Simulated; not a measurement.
Steps of a relaxation of `FC1(Cl)CO1` with RKS PBE0-D4/def2-TZVP.

```sh
$ dft run in.yaml --threads 2 --pin off --events-out ev --progress --plain --max-ram 4352MiB
```

```yaml
crystal:
  periodic: [false, false, false]
  atoms:
    - {symbol: F, position_ang: [0.113388, -1.106268, 1.410317]}
    - {symbol: C, position_ang: [0.129103, -0.617670, 0.151960]}
    - {symbol: Cl, position_ang: [-0.301798, -1.900324, -0.998277]}
    - {symbol: C, position_ang: [-0.159514, 0.793008, -0.108671]}
    - {symbol: O, position_ang: [1.181806, 0.193089, -0.164814]}
    - {symbol: H, position_ang: [-0.322717, 1.472060, 0.747741]}
    - {symbol: H, position_ang: [-0.578969, 1.098106, -1.083756]}
basis:
  gaussian: {orbitals: def2-TZVP}
hamiltonian: {xc: pbe0, dispersion: d4}
relax: {f_tol: 0.005, max_steps: 150}
```

Positions (Å) and forces (eV/Å) along the path, 8 of 8 steps:

```xyz
7
step=1 energy=-19383.8278 eV
F     0.113   -1.106    1.410    0.038    0.234   -0.624
C     0.129   -0.618    0.152    0.006    0.243   -0.114
Cl   -0.302   -1.900   -0.998    0.197    0.489    0.472
C    -0.160    0.793   -0.109    0.044   -0.156    0.053
O     1.182    0.193   -0.165   -0.721   -0.163    0.137
H    -0.323    1.472    0.748    0.140   -0.429   -0.486
H    -0.579    1.098   -1.084    0.296   -0.217    0.563
7
step=2 energy=-19383.8622 eV
F     0.113   -1.099    1.400   -0.001    0.112   -0.221
C     0.123   -0.611    0.150    0.033   -0.051   -0.124
Cl   -0.296   -1.889   -0.989    0.078    0.264    0.237
C    -0.163    0.789   -0.107    0.110   -0.093    0.018
O     1.172    0.192   -0.166   -0.320   -0.037    0.063
H    -0.317    1.459    0.739    0.028   -0.128   -0.129
H    -0.571    1.091   -1.071    0.072   -0.068    0.157
7
step=3 energy=-19383.8683 eV
F     0.110   -1.091    1.394    0.017    0.003    0.043
C     0.124   -0.609    0.147   -0.066   -0.081   -0.071
Cl   -0.297   -1.875   -0.983    0.018    0.015    0.020
C    -0.160    0.785   -0.108    0.047    0.000    0.009
O     1.169    0.193   -0.166   -0.009    0.036    0.003
H    -0.317    1.446    0.737   -0.001    0.014    0.011
H    -0.568    1.083   -1.067   -0.005    0.012   -0.015
7
step=4 energy=-19383.8685 eV
F     0.111   -1.091    1.394    0.004    0.009    0.023
C     0.122   -0.610    0.146   -0.026   -0.046   -0.039
Cl   -0.295   -1.877   -0.982    0.002    0.005    0.007
C    -0.161    0.785   -0.108    0.031    0.002    0.006
O     1.167    0.193   -0.167    0.000    0.023    0.003
H    -0.316    1.447    0.738   -0.006    0.003    0.003
H    -0.568    1.086   -1.067   -0.005    0.005   -0.002
7
step=5 energy=-19383.8685 eV
F     0.110   -1.089    1.394    0.003   -0.009    0.002
C     0.122   -0.612    0.144   -0.005    0.019    0.020
Cl   -0.294   -1.878   -0.982   -0.001    0.000    0.001
C    -0.158    0.785   -0.107   -0.023   -0.007   -0.016
O     1.168    0.193   -0.167    0.007    0.003   -0.008
H    -0.317    1.448    0.738    0.007   -0.014    0.007
H    -0.569    1.086   -1.065    0.012    0.007   -0.006
7
step=6 energy=-19383.8685 eV rejected
F     0.111   -1.088    1.394    0.002   -0.006   -0.004
C     0.122   -0.612    0.144    0.000    0.007    0.003
Cl   -0.295   -1.879   -0.981    0.000    0.001    0.002
C    -0.159    0.785   -0.107   -0.014   -0.005   -0.028
O     1.167    0.193   -0.170    0.001    0.004    0.027
H    -0.320    1.445    0.739    0.023   -0.006    0.002
H    -0.565    1.088   -1.066   -0.013    0.004   -0.001
7
step=7 energy=-19383.8686 eV
F     0.111   -1.090    1.394    0.001    0.001    0.001
C     0.121   -0.611    0.145    0.000    0.000    0.001
Cl   -0.294   -1.878   -0.981    0.000    0.000    0.001
C    -0.159    0.785   -0.108   -0.001    0.001   -0.006
O     1.167    0.193   -0.168    0.000   -0.001    0.001
H    -0.317    1.446    0.738    0.000   -0.003    0.003
H    -0.567    1.087   -1.066    0.000    0.002    0.001
7
step=8 energy=-19383.8686 eV
F     0.111   -1.089    1.394    0.000    0.001    0.000
C     0.121   -0.611    0.145    0.001   -0.001   -0.001
Cl   -0.294   -1.878   -0.981    0.000   -0.001    0.000
C    -0.159    0.785   -0.108    0.000   -0.001   -0.002
O     1.167    0.193   -0.168    0.000    0.001    0.001
H    -0.317    1.445    0.739    0.001    0.000    0.000
H    -0.567    1.088   -1.066    0.000    0.001    0.001
```

Run time 35 s (2 threads of an Arm Neoverse V1 on a shared host); peak host memory 0.37 GiB.
